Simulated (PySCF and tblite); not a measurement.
Values are calculated unless marked as measured or tabulated.
4 constitutional isomers of C₇H₈:

| isomer | SMILES |
| --- | --- |
| A | [CH:1]1=[CH:2][C@@H:3]2[C@@H:4]3[CH2:5][C@H:6]1[C@H:7]23 |
| B | [CH:1]1=[CH:2][C@H:3]2[CH:4]=[CH:5][C@@H:6]1[CH2:7]2 |
| C | [CH:1]1=[CH:2][C@@H:3]2[CH:4]=[CH:5][C@@H:6]2[CH2:7]1 |
| D | [CH2:1]=[CH:2][CH:3]1[CH:4]=[CH:5][CH:6]=[CH:7]1 |

Each isomer is a Boltzmann average at 298.15 K over at most 4 conformers: GFN2-xTB geometries, energies B3LYP/pcSseg-1 (IEF-PCM, chloroform) (D3(BJ) added where defined), GFN2-xTB thermal terms. Programs: PySCF with density fitting and tblite.

(1) Rank the isomers by free energy at 298.15 K.

## Answers

(1) 
```
isomer  ΔG (kcal/mol)  ΔE, lowest conformer  conformers  largest weight %  rms dipole (D)
     D            0.0                   0.0           2                81            0.21
     B           15.4                  11.3           1               100            0.12
     C           15.9                  13.5           1               100            0.24
     A           28.8                  25.0           1               100            0.68
```

ΔG is for one enantiomer.

Run time: the calculation behind this (15 atoms in its input) took 4.2 min on one thread of Arm Neoverse V2, with a peak memory of 1 GiB. The host was shared with other jobs, which can slow a run.
